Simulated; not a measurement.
in.yaml

```yaml
crystal:
  periodic: [false, false, false]
  atoms:
    - {symbol: Ga, position_ang: [-0.164795, 0.000000, 0.132191]}
    - {symbol: Li, position_ang: [1.516509, 0.000000, -1.505662]}
    - {symbol: H, position_ang: [0.956290, 0.000000, 1.224303]}
basis:
  gaussian: {orbitals: 6-31G}
magnetization: {spin_polarized: false, initial_magnetization: 3}
correlation: {method: ccsdtqp, electrons: outside_noble_gas}
accuracy: high
output: {forces: true}
```

```sh
$ dft run in.yaml --threads 1 --pin off --events-out ev --progress --plain --max-ram 2393MiB
```

Task: How does this run end?

Result: Refused. The input was made wrong on purpose (a method name that the input doesn't accept), so the run isn't a sound calculation of what was asked.
```
Error: YAML parse error: error: line 10 column 23: unknown variant `ccsdtqp`, expected one of mp2, rpa, ccsd, ccsd_t, bccd, bccd_t, ccsdt, ccsdt_q, ccsdt_q_b, ccsdtq, fci, sc_nevpt2, fic_nevpt4_sd, fic_mrcisd_q, fic_mrcisd_q_relaxed
  --> <input>:10:23
   |
 8 |   gaussian: {orbitals: 6-31G}
 9 | magnetization: {spin_polarized: false, initial_magnetization: 3}
10 | correlation: {method: ccsdtqp, electrons: outside_noble_gas}
   |                       ^ unknown variant `ccsdtqp`, expected one of mp2, rpa, ccsd, ccsd_t, bccd, bccd_t, ccsdt, ccsdt_q, ccsdt_q_b, ccsdtq, fci, sc_nevpt2, fic_nevpt4_sd, fic_mrcisd_q, fic_mrcisd_q_relaxed
11 | accuracy: high
12 | output: {forces: true}
   |
```

Time and hardware: the CCSD(T)/6-31G run behind this (3 atoms in its input) lasted 0.03 s of wall time on one thread of Intel Xeon at 2.6 GHz. The host was shared with other jobs. The program was a development build.
